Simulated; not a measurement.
in.yaml

```yaml
crystal:
  periodic: [false, false, false]
  atoms:
    - {symbol: F, position_ang: [0.000000, 0.000000, 0.000000]}
    - {symbol: Ga, position_ang: [0.000000, 0.000000, 1.763700]}
basis:
  gaussian: {orbitals: STO-3G}
correlation: {method: fic_mrcisd_q_relaxed, electrons: valence, active_space: {window: {electrons: 4, orbitals: 4}, states: [{multiplicity: 1, weights: [1, 1, 1, 0.5]}]}}
accuracy: high
```

```sh
$ dft run in.yaml --threads 1 --pin off --events-out ev --progress --plain --max-ram 2393MiB
```

Log:

```
300 factors; integrals over basis functions are off by at most 1.2e-8 eV
mean field evaluation 1: about -54389.6126 eV, gradient 1.8e1 eV
mean field evaluation 2: about -54389.6572 eV, gradient 1.8e1 eV
mean field evaluation 4: about -54391.8483 eV, gradient 2.6e0 eV
mean field evaluation 8: about -54392.0054 eV, gradient 5.7e-1 eV
mean field evaluation 16: about -54392.1005 eV, gradient 3.3e-2 eV
mean field evaluation 32: about -54389.6126 eV, gradient 1.8e1 eV
mean field evaluation 64: about -54392.0331 eV, gradient 1.3e0 eV
mean field evaluation 96: about -54389.7011 eV, gradient 1.1e1 eV
mean field -54392.13011294 eV, -1998.8739133407 hartree, gradient 2.8e-8 eV, S^2 0.000000; 9 other end points of the search recorded, 0 dependent functions left out; unrestricted orbitals would lower it
reference -54392.09855184 eV, -1998.8727534916 hartree; 20, 20 occupied and 3, 3 virtual orbitals, 300 factors
state -54392.16946296 eV, -1998.8753594272 hartree
state -54387.74691534 eV, -1998.7128337999 hartree
state -54387.63593613 eV, -1998.7087553890 hartree
state -54387.50787422 eV, -1998.7040492008 hartree
contracted CI cycle   1: correlation 0.00000000 eV, 0.0000000000 hartree, residual 7.65e0 eV
contracted CI cycle   2: correlation -2.14031361 eV, -0.0786550743 hartree, residual 3.16e0 eV
...
contracted CI cycle 291: correlation -0.70232330 eV, -0.0258099051 hartree, residual 4.05e0 eV
contracted CI cycle 292: correlation -0.70229770 eV, -0.0258089644 hartree, residual 4.08e0 eV
contracted CI cycle 293: correlation -0.70229674 eV, -0.0258089291 hartree, residual 4.08e0 eV
contracted CI cycle 294: correlation -0.70227152 eV, -0.0258080023 hartree, residual 4.12e0 eV
contracted CI cycle 295: correlation -0.70227064 eV, -0.0258079700 hartree, residual 4.12e0 eV
contracted CI cycle 296: correlation -0.70224583 eV, -0.0258070581 hartree, residual 4.15e0 eV
contracted CI cycle 297: correlation -0.70224502 eV, -0.0258070286 hartree, residual 4.15e0 eV
contracted CI cycle 298: correlation -0.70222064 eV, -0.0258061327 hartree, residual 4.18e0 eV
contracted CI cycle 299: correlation -0.70221991 eV, -0.0258061058 hartree, residual 4.18e0 eV
contracted CI cycle 300: correlation -0.70219599 eV, -0.0258052267 hartree, residual 4.22e0 eV
state -54387.50787422 eV, -1998.7040492008 hartree; corrected -54388.24000883 eV, -1998.7309546513 hartree
WARN: the results are in doubt because the state at -54387.74691534 eV, -1998.7128337999 hartree has the weight 0.50 in contracted CI; more orbitals belong in the active space
WARN: the results are in doubt because the states' residual is 3.7e0 eV, above 7.1e-5 eV
WARN: the results are in doubt because the states' residual is 4.8e0 eV, above 7.1e-5 eV
WARN: the results are in doubt because the states' residual is 4.2e0 eV, above 7.1e-5 eV
WARN: the results are in doubt because the orbitals' stability test didn't confirm a minimum
Total energy: -54392.70285606 eV, -1998.8949612620 hartree
In doubt: the state at -54387.74691534 eV, -1998.7128337999 hartree has the weight 0.50 in contracted CI; more orbitals belong in the active space
In doubt: the states' residual is 3.7e0 eV, above 7.1e-5 eV
In doubt: the states' residual is 4.8e0 eV, above 7.1e-5 eV
In doubt: the states' residual is 4.2e0 eV, above 7.1e-5 eV
In doubt: the orbitals' stability test didn't confirm a minimum
```

The run gave no result to rely on (not converged).

Ran on 1 thread of Arm Neoverse V1, shared host: 12 s wall, 0.06 GiB peak host memory.
